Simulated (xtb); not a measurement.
# GFN1-xTB run of C3H7P (SMILES [H]/P=C\CC), part 2 of 2

xtb 6.7.1. Earlier steps stand in the parts before.

### Step 3. A single-point energy at GFN1-xTB (ddCOSMO furane)

The input, mol.coord:

```
$coord
     -0.967902603224      2.703935412408      0.102152925119  c
     -0.683536615991     -0.142143309368     -0.216832844718  c
      1.531184607548     -1.169681889633      1.210949728743  c
      2.477219300058     -4.178806181443      1.363601805090  p
     -2.590213583954      3.386674563974     -0.958984985642  h
      0.709588380345      3.677068777545     -0.580680712753  h
     -1.198199746580      3.112133262862      1.785753393249  h
     -0.473984886031     -0.595904346413     -2.225649509718  h
     -2.410160478800     -1.087384316906      0.423292982738  h
      2.632535890241      0.201749050791      2.256629679805  h
      0.567140825070     -5.187466397723     -0.189809761136  h
$end
```

On the command line:

```
xtb mol.coord --gfn 1 --cosmo furane --scc > out.txt
```

What it wrote:

```text
* xtb version 6.7.1
   ID    Z sym.   atoms
    1    6 c      1-3
    2   15 p      4
    3    1 h      5-11

           -------------------------------------------------
          |                Calculation Setup                |
           -------------------------------------------------

          program call               : xtb mol.coord --gfn 1 --cosmo furane --scc
          coordinate file            : mol.coord
          omp threads                :                     1

           -------------------------------------------------
          |                 G F N 1 - x T B                 |
           -------------------------------------------------

      * Hamiltonian:
        H0-scaling (s, p, d)           1.850000    2.250000    2.000000
        zeta-weighting                 0.000000
      * Dispersion:
        s8                             2.400000
        a1                             0.630000
        a2                             5.000000
        s9                             0.000000
      * Repulsion:
        kExp                           1.500000
        rExp                           1.000000
      * Coulomb:
        alpha                          2.000000
        third order                    atomic
        anisotropic                    false
      * Halogen bond correction:
        rad-scale                      1.300000
        damping                        0.440000

      * Solvation model:               COSMO
        Solvent                        furane
        Parameter file                 internal GFN1-xTB/ALPB+COSMO
        Dielectric constant                2.9400E+00
        Reference state                gsolv [1 M gas/solution]
        Free energy shift                  0.0000E+00 Eh       0.0000E+00 kcal/mol
        Temperature                        2.9815E+02 K
        Density                            9.3600E-01 kg/L
        Solvent mass                       6.8070E+01 g/mol
        vdW Radii scaling                  1.0000E+00
        Surface tension                    1.0000E-05 Eh       1.5569E+01 dyn/cm
        Grid points                               230 per atom

          ...................................................
          :                      SETUP                      :
          :.................................................:
          :  # basis functions                  36          :
          :  # atomic orbitals                  35          :
          :  # shells                           23          :
          :  # electrons                        24          :
          :  # halogen bonds                     0          :
          :  max. iterations                   250          :
          :  Hamiltonian                  GFN1-xTB          :
          :  restarted?                      false          :
          :  GBSA solvation                   true          :
          :  PC potential                    false          :
          :  electronic temp.          300.0000000     K    :
          :  accuracy                    1.0000000          :
          :  -> integral cutoff          0.2500000E+02      :
          :  -> integral neglect         0.1000000E-07      :
          :  -> SCF convergence          0.1000000E-05 Eh   :
          :  -> wf. convergence          0.2000000E-04 e    :
          :  Broyden damping             0.4000000          :
          :  net charge                          0          :
          :  unpaired electrons                  0          :
          ...................................................

 iter      E             dE          RMSdq      gap      omega  full diag
   1    -12.8301355 -0.128301E+02  0.786E+00    3.57       0.0  T
   2    -12.8227630  0.737251E-02  0.467E+00    3.34       1.0  T
   3    -12.6908406  0.131922E+00  0.464E+00    4.07       1.0  T
   4    -12.8942482 -0.203408E+00  0.509E-01    3.34       1.0  T
   5    -12.8964775 -0.222924E-02  0.130E-01    3.30       1.0  T
   6    -12.8967269 -0.249422E-03  0.563E-02    3.31       1.0  T
   7    -12.8967618 -0.348807E-04  0.107E-02    3.31       2.8  T
   8    -12.8967623 -0.533613E-06  0.596E-03    3.31       5.1  T
   9    -12.8967627 -0.419835E-06  0.675E-04    3.31      44.6  T
  10    -12.8967628 -0.437324E-07  0.985E-05    3.31     306.1  T
  11    -12.8967628  0.159804E-08  0.190E-05    3.31    1584.6  T

   *** convergence criteria satisfied after 11 iterations ***

         #    Occupation            Energy/Eh            Energy/eV
      -------------------------------------------------------------
         1        2.0000           -0.7367308             -20.0475
       ...           ...                  ...                  ...
         6        2.0000           -0.5317580             -14.4699
         7        2.0000           -0.5153347             -14.0230
         8        2.0000           -0.4896654             -13.3245
         9        2.0000           -0.4879896             -13.2789
        10        2.0000           -0.4677616             -12.7284
        11        2.0000           -0.4318378             -11.7509
        12        2.0000           -0.4053205             -11.0293 (HOMO)
        13                         -0.2836693              -7.7190 (LUMO)
        14                         -0.1750528              -4.7634
        15                         -0.1312191              -3.5707
        16                         -0.1129301              -3.0730
        17                         -0.0928216              -2.5258
       ...                                ...                  ...
        35                          1.1645540              31.6891
      -------------------------------------------------------------
                  HL-Gap            0.1216512 Eh            3.3103 eV
             Fermi-level           -0.3444949 Eh           -9.3742 eV

 SCC (total)                   0 d,  0 h,  0 min,  0.160 sec
 SCC setup                      ...        0 min,  0.001 sec (  0.538%)
 Dispersion                     ...        0 min,  0.000 sec (  0.026%)
 classical contributions        ...        0 min,  0.000 sec (  0.015%)
 integral evaluation            ...        0 min,  0.003 sec (  1.779%)
 iterations                     ...        0 min,  0.139 sec ( 86.805%)
 molecular gradient             ...        0 min,  0.014 sec (  8.853%)
 printout                       ...        0 min,  0.003 sec (  1.972%)

         :::::::::::::::::::::::::::::::::::::::::::::::::::::
         ::                     SUMMARY                     ::
         :::::::::::::::::::::::::::::::::::::::::::::::::::::
         :: total energy             -12.692455553528 Eh    ::
         :: total w/o Gsasa/hb       -12.674923379870 Eh    ::
         :: gradient norm              0.248936903198 Eh/a0 ::
         :: HOMO-LUMO gap              3.310297182547 eV    ::
         ::.................................................::
         :: SCC energy               -12.896762751795 Eh    ::
         :: -> electrostatic           0.000463023543 Eh    ::
         :: -> Gsolv                  -0.017607082393 Eh    ::
         ::    -> Gelec               -0.000074908734 Eh    ::
         ::    -> Gsasa               -0.017532173658 Eh    ::
         ::    -> Ghb                  0.000000000000 Eh    ::
         ::    -> Gshift               0.000000000000 Eh    ::
         :: repulsion energy           0.207919859952 Eh    ::
         :: dispersion energy         -0.003612661684 Eh    ::
         :: halogen bond corr.         0.000000000000 Eh    ::
         :: add. restraining           0.000000000000 Eh    ::
         :: total charge              -0.000000000000 e     ::
         :::::::::::::::::::::::::::::::::::::::::::::::::::::

           -------------------------------------------------
          |                Property Printout                |
           -------------------------------------------------

    * Orbital Energies and Occupations

         #    Occupation            Energy/Eh            Energy/eV
      -------------------------------------------------------------
         1        2.0000           -0.7367308             -20.0475
         2        2.0000           -0.6529509             -17.7677
         3        2.0000           -0.6184434             -16.8287
         4        2.0000           -0.5911636             -16.0864
         5        2.0000           -0.5504284             -14.9779
         6        2.0000           -0.5317580             -14.4699
         7        2.0000           -0.5153347             -14.0230
         8        2.0000           -0.4896654             -13.3245
         9        2.0000           -0.4879896             -13.2789
        10        2.0000           -0.4677616             -12.7284
        11        2.0000           -0.4318378             -11.7509
        12        2.0000           -0.4053205             -11.0293 (HOMO)
        13                         -0.2836693              -7.7190 (LUMO)
        14                         -0.1750528              -4.7634
        15                         -0.1312191              -3.5707
        16                         -0.1129301              -3.0730
        17                         -0.0928216              -2.5258
        18                         -0.0744556              -2.0260
        19                         -0.0653833              -1.7792
        20                         -0.0582873              -1.5861
        21                         -0.0485189              -1.3203
        22                         -0.0468047              -1.2736
        23                         -0.0227886              -0.6201
       ...                                ...                  ...
        35                          1.1645540              31.6891
      -------------------------------------------------------------
                  HL-Gap            0.1216512 Eh            3.3103 eV
             Fermi-level           -0.3444949 Eh           -9.3742 eV

  Mulliken/CM5 charges         n(s)   n(p)   n(d)
     1c    -0.10748 -0.28343   0.985  3.123  0.000
     2c    -0.02961 -0.13649   1.025  3.004  0.000
     3c    -0.07459 -0.08760   1.075  3.000  0.000
     4p     0.00428 -0.13733   1.814  3.088  0.093
     5h     0.03081  0.08242   0.969  0.000  0.000
     6h     0.02944  0.08165   0.971  0.000  0.000
     7h     0.04923  0.12662   0.951  0.000  0.000
     8h     0.02795  0.08343   0.972  0.000  0.000
     9h     0.02943  0.08493   0.971  0.000  0.000
    10h     0.02982  0.09033   0.970  0.000  0.000
    11h     0.01072  0.09548   0.989  0.000  0.000

Wiberg/Mayer (AO) data.
largest (>0.10) Wiberg bond orders for each atom

 ---------------------------------------------------------------------------
     #   Z sym  total        # sym  WBO       # sym  WBO       # sym  WBO
 ---------------------------------------------------------------------------
     1   6 c    3.992 --     2 c    1.014     7 h    0.990     6 h    0.985
                             5 h    0.984
     2   6 c    3.998 --     3 c    1.017     1 c    1.014     8 h    0.967
                             9 h    0.965
     3   6 c    3.989 --     4 p    1.972     2 c    1.017    10 h    0.968
     4  15 p    3.067 --     3 c    1.972    11 h    0.989
     5   1 h    1.003 --     1 c    0.984
     6   1 h    1.004 --     1 c    0.985
     7   1 h    1.007 --     1 c    0.990
     8   1 h    1.013 --     2 c    0.967
     9   1 h    1.011 --     2 c    0.965
    10   1 h    1.005 --     3 c    0.968
    11   1 h    1.014 --     4 p    0.989
 ---------------------------------------------------------------------------

Topologies differ in total number of bonds
Writing topology from bond orders to xtbtopo.mol

 dipole moment from electron density (au)
     X       Y       Z
  -0.3144   0.1052  -0.1793  total (Debye):    0.958

           -------------------------------------------------
          | TOTAL ENERGY              -12.692455553528 Eh   |
          | GRADIENT NORM               0.248936903198 Eh/α |
          | HOMO-LUMO GAP               3.310297182547 eV   |
           -------------------------------------------------

------------------------------------------------------------------------
------------------------------------------------------------------------
 total:
 * wall-time:     0 d,  0 h,  0 min,  0.168 sec
 *  cpu-time:     0 d,  0 h,  0 min,  0.168 sec
 * ratio c/w:     1.000 speedup
 SCF:
 * wall-time:     0 d,  0 h,  0 min,  0.160 sec
 *  cpu-time:     0 d,  0 h,  0 min,  0.160 sec
 * ratio c/w:     1.000 speedup
```

Standard error:

```text
normal termination of xtb
```

It took 0.19 s on 1 thread of Intel Xeon Platinum 8259CL at 2.50GHz (Skylake/Cascade Lake), shared host.

### Step 4. What came out

What follows sums up all 2 parts.

At GFN1-xTB:

| quantity | value |
| --- | --- |
| gas phase: total energy | -12.67485 Eh |
| gas phase: dipole moment | 0.93 D |
| gas phase: HOMO energy | -11.01 eV |
| gas phase: LUMO energy | -7.70 eV |
| gas phase: HOMO–LUMO gap | 3.31 eV |
| gas phase: dispersion energy | -9.49 kJ/mol |
| ddCOSMO, furane: total energy | -12.69246 Eh |
| ddCOSMO, furane: dipole moment | 0.96 D |
| ddCOSMO, furane: HOMO energy | -11.03 eV |
| ddCOSMO, furane: LUMO energy | -7.72 eV |
| ddCOSMO, furane: HOMO–LUMO gap | 3.31 eV |
| ddCOSMO, furane: dispersion energy | -9.49 kJ/mol |
| ddCOSMO, furane: solvent term in the energy | -46.2 kJ/mol |
| energy change from gas to solvent at fixed shape | -0.479 eV |

In words: The solvent model (ddCOSMO, furane) lowers the energy by 0.48 eV (−11.0 kcal/mol) at the same shape. Mulliken charges (gas phase) run from -0.11 on C1 to +0.05 on H7.
